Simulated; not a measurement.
We consider PbCl₂ (Pnma, No. 62), described by PBEsol (PAW).

Settings: plane-wave cutoff 520 eV, 8×6×4 k mesh (along the axes of the cell as run), Fermi–Dirac smearing 0.01 eV, scalar-relativistic PAW data made under PBE.

The volume scan:

| V (Å³/atom) | E − E_lowest (meV/atom) | P (GPa) |
|---|---|---|
| 24.572 | 3.98 | 1.318 |
| 25.084 | 0.95 | 0.606 |
| 25.596 | 0.00 | 0.001 |
| 26.108 | 0.80 | -0.493 |
| 26.620 | 3.05 | -0.897 |

Question: Estimate the bulk modulus from the pressures at 25.084 and 26.108 Å³/atom, and compare it with a fit to all energies.

Answer: B = −V dP/dV. Between V = 25.084 and 26.108 Å³/atom, dP/dV = (-0.493 − (0.606))/(26.108 − 25.084) = -1.07 GPa per Å³/atom; at the midpoint 25.596 Å³/atom this gives B ≈ 27.5 GPa. The third-order Birch–Murnaghan fit gives V0 = 25.601 Å³/atom, B0 = 27.2 GPa, B′ = 8.4, which lies within 1 % of that estimate.

Shape and atoms are relaxed at each volume.

Note: the bulk modulus comes from volumes at which shape and atoms were relaxed.

Spin–orbit coupling is not included; it can shift volumes and moduli of such heavy elements.

Static lattice: no zero-point or thermal effects.

Cost on a shared machine: around 50 core-minutes (rough).
